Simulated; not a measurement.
Ideal-gas functions of `[NH2][AlH][Cl]` at 600 K and 1 bar, from a frequency run at PBE0-D4/def2-TZVP.

Molar mass 79.47 g/mol, point group Cs (symmetry number 1), electronic degeneracy 1, moments of inertia 22.061, 139.052, 161.113 u Å². Harmonic wavenumbers (cm⁻¹, unscaled): 181, 367, 411, 503, 508, 577, 736, 849, 1563, 1985, 3610, 3703.

Use S(trans) = R[1.5 ln M + 2.5 ln T − 1.1517]; rotational temperatures θ = 24.2544 K / I; S(rot) = R[ln(√π/σ · √(T³/θAθBθC)) + 1.5]; for each mode x = 1.438777 ν̃/T, S = R[x/(eˣ − 1) − ln(1 − e⁻ˣ)] and H = RT x/(eˣ − 1); 1 cm⁻¹ = 0.0119627 kJ/mol; R = 8.31446 J/(mol·K).

Problem. By hand: the entropy, in J/(mol·K).

Solution. Translation 178.0. Rotation: θ = 1.0994, 0.1744, 0.1505 K, giving 111.8. Vibration, mode by mode: 15.32, 9.64, 8.76, 7.24, 7.17, 6.25, 4.59, 3.71, 0.95, 0.41, 0.01, 0.01, in all 64.1. Electronic 0.0. Sum 353.9 J/(mol·K).

Problem. By hand: H − E and G − E in kJ/mol, counted from the electronic energy.

Solution. Zero-point energy ½ × 14993 × 0.0119627 = 89.7; thermal vibration 21.5; translation, rotation and pV give 4 RT = 20.0. H − E = 131.2 kJ/mol, and G − E = 131.2 − 600 × 353.9/1000 = -81.1 kJ/mol.

Vibration gives 18 % of the entropy. The sum counts one conformer and one mirror image; others add a mixing term.

Wall times of runs on this molecule (6 atoms): PBE0-D4/def2-TZVP vibrational analysis, 23 s; PBE0-D4/def2-TZVP relaxation, 74 s. They ran on 2 threads (processor not recorded). The program was a development build.
